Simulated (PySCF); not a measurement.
## Computed NMR parameters against published values

Geometry (Å), atoms numbered from 1 in this order:
```xyz
12

C    -1.7106   -0.1363   -0.3808
C    -0.2746    0.0567   -0.0287
C     0.8022   -0.8763   -0.2154
C     1.9241   -0.2634    0.2541
O     1.6301    0.9673    0.7138
C     0.3042    1.1541    0.5410
H    -2.3038    0.7569   -0.1391
H    -1.8355   -0.3419   -1.4558
H    -2.1470   -0.9875    0.1657
H     0.7394   -1.8746   -0.6444
H     2.9656   -0.5673    0.3234
H    -0.0942    2.1122    0.8661
```

Published estimates (parent shift plus substituent increments) and measurements: δ 1H H11 7.30; H12 7.17; H10 6.21 ppm (estimated from measurements, as parent shift plus tabulated substituent increment; solution, not stated per compound (mostly CDCl3 or CCl4); Pretsch, Buehlmann, Badertscher, Structure Determination of Organic Compounds, 4th ed. (2009)).

No relativistic terms, averaged over atoms made equivalent by symmetry, fast rotation or ring inversion, single conformer, no solvent. Coordinates at the PBE0-D3(BJ)/def2-SVP level; shieldings: GIAO KT3/pcSseg-2; PySCF 2.14.

Problem. Set the calculated values beside the experiment.

Solution. 
Reference values: estimated from measurements, as parent shift plus tabulated substituent increment (solution, not stated per compound (mostly CDCl3 or CCl4); Pretsch, Buehlmann, Badertscher, Structure Determination of Organic Compounds, 4th ed. (2009)).
```json
{"atoms": "H11", "quantity": "δ 1H", "reference": "7.30", "computed": "7.42"}
{"atoms": "H12", "quantity": "δ 1H", "reference": "7.17", "computed": "7.27"}
{"atoms": "H10", "quantity": "δ 1H", "reference": "6.21", "computed": "6.35"}
```

Computed shifts are σ(ref) − σ with the named reference compound (TMS for H and C) calculated as an isolated molecule at the same level.

Problem. How far are the unscaled 1H shifts from the references?

Solution. Mean signed difference +0.12 ppm, mean absolute 0.12 ppm over 3 comparisons; the largest is +0.14 ppm at H10 (hydrogen on an aromatic CH).

3 of the 6 published NMR values on file for this molecule are compared.

Time and hardware: the KT3/pcSseg-2 NMR shielding run behind this (12 atoms in its input) took 99 s on one thread (processor not recorded).
